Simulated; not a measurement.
This script drives the program through its Python package.

`opt.py`:
```python
'''Minimum-energy structure of C3H4F2S.'''

import dft as az
from ase import Atoms
import numpy as np

SETTINGS = {
    'basis': 'cc-pVDZ',
    'functional': 'r2SCAN',
}

atoms = Atoms(['C', 'S', 'C', 'F', 'C', 'F', 'H', 'H', 'H', 'H'], positions=[
    (-1.6367, 0.3374, -0.0984),
    (-0.4337, 0.7682, 1.1967),
    (0.8042, -0.3849, 0.5949),
    (0.8008, -1.665, 1.0507),
    (1.7284, 0.0116, -0.2813),
    (2.667, -0.8621, -0.73),
    (-1.8925, -0.7412, -0.0371),
    (-2.5593, 0.935, 0.0505),
    (-1.2171, 0.5671, -1.1002),
    (1.7388, 1.0339, -0.6458),
])
molecule = az.Crystal.molecule_from_ase(atoms)

model = (
    molecule.calculation()
    .basis(gaussian=SETTINGS['basis'])
    .functional(SETTINGS['functional'])
    .accuracy('medium')
    .scf(lower_state_search='off')
)
symbols = [site.symbol for site in molecule.cartesian_sites]
start = np.array([site.position_ang for site in molecule.cartesian_sites], dtype=float)
def progress(event):
    if event['event'] == 'relax_step':
        row = event['data']
        print(f'step {row["step"]:3d}  E = {row["lagrangian_ev"]:.6f} eV  max force {row["allowed_force_max_ev_ang"]:.4f} eV/A')


report = model.relax(force_tolerance=0.02).session().plan().execute(on_event=progress).report
end = np.array(report['positions_ang'])

for key in ('converged', 'free_energy_ev', 'reference_energy_ev', 'n_frozen', 'n_occupied', 'n_virtual'):
    print(f'{key:22s} {report[key]}')

print('final positions (A) and the move of each atom')
for symbol, xyz, old in zip(symbols, end, start):
    print(f'{symbol:2s} {xyz[0]:10.5f} {xyz[1]:10.5f} {xyz[2]:10.5f}   {np.linalg.norm(xyz - old):7.4f}')
```

It is started by `python opt.py`. Estimate its wall time and peak memory on 1 thread of Intel(R) Xeon(R) 6975P-C (Granite Rapids), with other jobs on the host.

It took about 23 s, with a peak of 0.23 GiB, for 1 run of the engine.

```console
$ python opt.py
step   1  E = -19439.524725 eV  max force 0.7768 eV/A
step   2  E = -19439.595132 eV  max force 0.7734 eV/A
step   3  E = -19439.631754 eV  max force 0.4055 eV/A
step   4  E = -19439.651603 eV  max force 0.1846 eV/A
step   5  E = -19439.661209 eV  max force 0.1375 eV/A
step   6  E = -19439.670869 eV  max force 0.0750 eV/A
step   7  E = -19439.672075 eV  max force 0.1095 eV/A
step   8  E = -19439.673083 eV  max force 0.0559 eV/A
step   9  E = -19439.673214 eV  max force 0.0228 eV/A
step  10  E = -19439.673236 eV  max force 0.0089 eV/A
converged              True
free_energy_ev         -19439.673243311645
reference_energy_ev    -19439.673243311645
n_frozen               0
n_occupied             [28, 28]
n_virtual              [80, 80]
final positions (A) and the move of each atom
C    -1.81003    0.29402   -0.06394    0.1820
S    -0.35915    0.88387    0.88325    0.3423
C     0.81734   -0.30867    0.38440    0.2243
F     0.55522   -1.60013    0.69039    0.4408
C     1.97013    0.02080   -0.21501    0.2508
F     2.92275   -0.89513   -0.45182    0.3793
H    -1.99026   -0.76603    0.16041    0.2218
H    -2.66669    0.89107    0.27766    0.2551
H    -1.65576    0.44278   -1.14206    0.4579
H     2.21635    1.03742   -0.52329    0.4930
```

These settings explore the input space; basis and method may be short of convergence. The end point is the stationary point reached from this start; no frequency run checks that it is a minimum, and the basis set is modest.

(Lines on the test bed's own set-up are left out of the output.)
